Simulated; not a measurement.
Calculated with an electronic-structure code (gas phase, PBE0-D4/def2-TZVP geometries, no zero-point term in ΔE). CCSD(T)/CBS is the MP2 limit (def2-TZVPP, def2-QZVPP) plus CCSD(T) − MP2 in def2-TZVPP, frozen cores. DFT in def2-TZVPP. Each species was taken in one conformer, which may not be the lowest.

`C=COC=O` → `CC(=O)C=O`  (isomerisation)

```
             level  ΔE (kJ/mol)
          BHLYP-D4        -16.9
               PBE        -15.4
             BHLYP        -17.3
           LC-ωPBE        -24.7
     CCSD/def2-SVP        -29.5
    MP2/def2-TZVPP        -22.4
SCS-MP2/def2-QZVPP        -25.8
    CCSD/CBS(def2)        -21.7
```

(1) What does CCSD(T)/CBS give? (Estimate.)

Largest T1 diagnostic among the species: 0.015.

Results:

(1) The calculation gave: -20.1 kJ/mol. The listed levels differ from it by 3.2, 4.7, 2.8, -4.6, -9.4, -2.3, -5.7, -1.6 kJ/mol.

At CCSD(T), def2-SVP lies −8.7 kJ/mol from the extrapolated value and def2-TZVPP −2.1 kJ/mol. Leaving LDA and LC-ωPBE aside and taking each functional with its dispersion term where it has one, the values, not all of them listed here, spread over 8.4 kJ/mol, from ωB97X-V to r2SCAN-D4. LDA lies +18.2 kJ/mol from PBE without D4.

CCSD(T)/CBS has its own doubt, a few kJ/mol and more with outer-core shells, so smaller differences from it don't rank the levels.

Wall-clock times of runs on species here (9 atoms): LC-wPBE/def2-TZVPP single point (2 runs), 2.4 to 3 s each; CCSD(T)/def2-SVP single point (2 runs), 4 to 4.9 s each; MP2/def2-QZVPP single point (2 runs), 20 to 25 s each; PBE0-D4/def2-TZVP vibrational analysis (2 runs), 1.8 to 2.3 min each. They ran on 2 threads of Arm Neoverse V1 or Arm Neoverse V2. The hosts were shared with other jobs. The program was a development build.
